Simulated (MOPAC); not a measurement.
**C6H10 (1-Hexyne): MNDOD**

What is the vertical ionisation energy of C6H10 (1-Hexyne) at MNDOD? 

Program for the calculation: MOPAC 23.2.5.

4 further runs of the same task are left out: 2 that didn't finish, 2 set aside as unsound or not needed.

## (1) Starting point

C6H10: 16 atoms, total charge 0, spin state singlet. SMILES: `C#CCCCC`. The shape was relaxed beforehand at MNDOD. This is one conformer, not always the lowest.

Bond lengths: C1–C2 1.197 Å, C2–C3 1.450 Å, C3–C4 1.545 Å, C4–C5 1.540 Å, C5–C6 1.531 Å, C1–H7 1.051 Å, C3–H8 1.118 Å, C3–H9 1.117 Å, C4–H10 1.115 Å, C4–H11 1.114 Å, C5–H12 1.114 Å, C5–H13 1.115 Å, C6–H14 1.109 Å, C6–H15 1.109 Å, C6–H16 1.110 Å. Some angles: C1–C2–C3 178.7°, C2–C3–C4 115.3°, C3–C4–C5 115.7°, C4–C5–C6 114.6°, C2–C1–H7 179.9°, C2–C3–H8 108.4°, C2–C3–H9 109.1°, C4–C3–H8 108.0°, C4–C3–H9 109.9°, C3–C4–H10 107.2°.

## (2) Vibrational wavenumbers at MNDOD

job.mop reads:

```
thermo(298,398,100) force mndod aux(precision=6) t=10m threads=1


C 2.805857 1 0.501221 1 -1.489560 1
C 2.148401 1 -0.112332 1 -0.699574 1
C 1.379456 1 -0.871016 1 0.268284 1
C -0.153989 1 -0.787975 1 0.102537 1
C -0.787172 1 0.576522 1 0.430671 1
C -2.313055 1 0.617382 1 0.307119 1
H 3.381180 1 1.040429 1 -2.183917 1
H 1.676948 1 -1.945985 1 0.191395 1
H 1.669042 1 -0.548835 1 1.297457 1
H -0.600491 1 -1.565160 1 0.765940 1
H -0.420508 1 -1.081678 1 -0.938326 1
H -0.360431 1 1.358119 1 -0.238939 1
H -0.509950 1 0.873614 1 1.468699 1
H -2.649399 1 0.392210 1 -0.725200 1
H -2.802805 1 -0.106774 1 0.989287 1
H -2.690841 1 1.627666 1 0.567628 1
```

Started as:

```
$ mopac job.mop
```

job.out:

```text
MOPAC v23.2.5
MNDOD CALCULATION RESULTS
[...]
           Empirical Formula: C6 H10  =    16 atoms
      MOLECULAR POINT GROUP   :   C1
[...]
 DIPOLE           X         Y         Z       TOTAL
 POINT-CHG.     0.079    -0.064    -0.002     0.101
 HYBRID        -0.183     0.031     0.003     0.186
 SUM           -0.105    -0.033     0.000     0.110
          GRADIENT NORM =   0.13868
[...]
          ZERO POINT ENERGY      93.904 KCAL/MOL
[...]
 FREQUENCY            55.53         C  5 -- C  6         +24.7% (999.0%)      0.0%
[...]
 FREQUENCY            81.24         C  3 -- C  4         +12.6% (616.1%)      0.0%
[...]
 FREQUENCY          3277.01         C  4 -- H 11         +33.8% ( 57.7%)     98.3%
[...]
 FREQUENCY          3288.95         C  5 -- H 12         +28.5% ( 52.7%)     97.0%
[...]
 FREQUENCY          3342.97         C  6 -- H 14         +34.3% ( 56.7%)     96.4%
[...]
 FREQUENCY          3681.64         C  1 -- H  7         +96.3% ( 99.7%)    100.0%
[...]
   TEMP. (K)   PARTITION FUNCTION   H.O.F.    ENTHALPY  HEAT CAPACITY ENTROPY
                                   KCAL/MOL   CAL/MOLE    CAL/K/MOL  CAL/K/MOL
 298.00  VIB.     0.7535D+02                  2780.1474    18.6654    17.9187
         ROT.     0.1987D+06                   888.3052     2.9809    27.2249
         INT.     0.1498D+08                  3668.4526    21.6462    45.1435
         TRA.     0.7199D+27                  1480.5087     4.9681    39.1295
         TOT.                       26.833    5148.9613    26.6144    84.2730
 298.00  VIB.     0.7535D+02                  2780.1474    18.6654    17.9187
         ROT.     0.1987D+06                   888.3052     2.9809    27.2249
[...]
           FORCE CONSTANT IN CARTESIAN COORDINATES (Millidynes/A)
    ATOM   CHEMICAL       X               Y               Z
   NUMBER   SYMBOL  FORCE CONSTANT  FORCE CONSTANT  FORCE CONSTANT
      1       C       24.766649        1.341162        1.335140
      2       C       24.923542        1.890171        1.788407
      3       C       10.534684        8.566632        8.840926
      4       C        8.983305        9.009230        8.970833
      5       C        9.084510        9.154120        8.967348
      6       C        9.073640        8.984677        9.099805
      7       H        7.345634        0.390048        0.388333
      8       H        1.327518        2.864200        3.247027
      9       H        1.369416        1.516318        4.580359
     10       H        5.574720        1.074825        0.881816
[...]
 * JOB ENDED NORMALLY *
[...]
```

Run time: 0.39 s. Hardware: 1 thread of Arm Neoverse N1, shared host.

## (3) The doublet cation: the energy at MNDOD

c6h10.mop reads:

```
MNDOD DISP CHARGE=1 1SCF UHF AUX(PRECISION=9) THREADS=1
C6H10 energy

C      2.805857 +1     0.501221 +1    -1.489560 +1
C      2.148401 +1    -0.112332 +1    -0.699574 +1
C      1.379456 +1    -0.871016 +1     0.268284 +1
C     -0.153989 +1    -0.787975 +1     0.102537 +1
C     -0.787172 +1     0.576522 +1     0.430671 +1
C     -2.313055 +1     0.617382 +1     0.307119 +1
H      3.381180 +1     1.040429 +1    -2.183917 +1
H      1.676948 +1    -1.945985 +1     0.191395 +1
H      1.669042 +1    -0.548835 +1     1.297457 +1
H     -0.600491 +1    -1.565160 +1     0.765940 +1
H     -0.420508 +1    -1.081678 +1    -0.938326 +1
H     -0.360431 +1     1.358119 +1    -0.238939 +1
H     -0.509950 +1     0.873614 +1     1.468699 +1
H     -2.649399 +1     0.392210 +1    -0.725200 +1
H     -2.802805 +1    -0.106774 +1     0.989287 +1
H     -2.690841 +1     1.627666 +1     0.567628 +1
```

Started as:

```
$ mopac c6h10.mop
```

c6h10.out, shortened:

```text
MOPAC v23.2.5
MNDOD CALCULATION RESULTS
[...]
           Empirical Formula: C6 H10  =    16 atoms
      MOLECULAR POINT GROUP   :   C1
[...]
     SCF FIELD WAS ACHIEVED
[...]
                              SUM =        265.13733 KCAL/MOL = FINAL HEAT OF FORMATION
          TOTAL ENERGY            =       -897.62438 EV
          ELECTRONIC ENERGY       =      -3669.87150 EV
          CORE-CORE REPULSION     =       2772.24712 EV
          COSMO AREA              =        146.53 SQUARE ANGSTROMS
          COSMO VOLUME            =        135.01 CUBIC ANGSTROMS
          IONIZATION POTENTIAL    =         15.900874 EV
          ALPHA SOMO LUMO (EV)    =        -15.903 -6.278
          BETA  SOMO LUMO (EV)    =        -15.901 -9.977
          NO. OF ALPHA ELECTRONS  =         17
          NO. OF BETA  ELECTRONS  =         16
          MOLECULAR WEIGHT        =         82.1450         POINT GROUP:  C1
[...]
                             CARTESIAN COORDINATES
   1    C        2.805857000     0.501221000    -1.489560000
[...]
              NET ATOMIC CHARGES AND DIPOLE CONTRIBUTIONS
  ATOM NO.   TYPE          CHARGE      No. of ELECS.   s-Pop       p-Pop
    1          C           0.234903        3.7651     1.26349     2.50161
    2          C           0.161509        3.8385     1.25035     2.58814
    3          C           0.008495        3.9915     1.20418     2.78733
    4          C          -0.025066        4.0251     1.22426     2.80081
    5          C          -0.024213        4.0242     1.22092     2.80329
    6          C           0.024476        3.9755     1.22024     2.75529
    7          H           0.223707        0.7763     0.77629
    8          H           0.126975        0.8730     0.87302
    9          H           0.122799        0.8772     0.87720
   10          H           0.055798        0.9442     0.94420
   11          H           0.031842        0.9682     0.96816
   12          H          -0.005760        1.0058     1.00576
[...]
 DIPOLE           X         Y         Z       TOTAL
 POINT-CHG.     7.552    -0.164    -2.703     8.023
 HYBRID         0.457     0.066    -0.194     0.501
 SUM            8.009    -0.099    -2.897     8.518
[...]
                    (S**2)  =    0.755194
[...]
 * JOB ENDED NORMALLY *
[...]
```

Wall time 0.04 s (1 thread of Arm Neoverse N1, shared host).

## (4) Results

At MNDOD:

| quantity | value |
| --- | --- |
| run 2, MNDOD: heat of formation | 26.8 kcal/mol |
| run 2, MNDOD: lowest harmonic wavenumber | 56 cm⁻¹ |
| run 2, MNDOD: highest harmonic wavenumber | 3682 cm⁻¹ |
| run 2, MNDOD: zero-point energy | 392.9 kJ/mol |
| doublet cation: total energy | -32.98709 Eh |
| doublet cation: HOMO energy (over α and β) | -15.90 eV |
| doublet cation: LUMO energy (over α and β) | -9.98 eV |
| doublet cation: heat of formation | 265.1 kcal/mol |
| doublet cation: ⟨S²⟩ | 0.755 |
| vertical ionisation energy (to the doublet cation) | 10.334 eV |

In words: Removing an electron at fixed nuclei costs 10.33 eV (997 kJ/mol). All 42 modes (run 2, MNDOD) are real, so the shape is a minimum at this level.
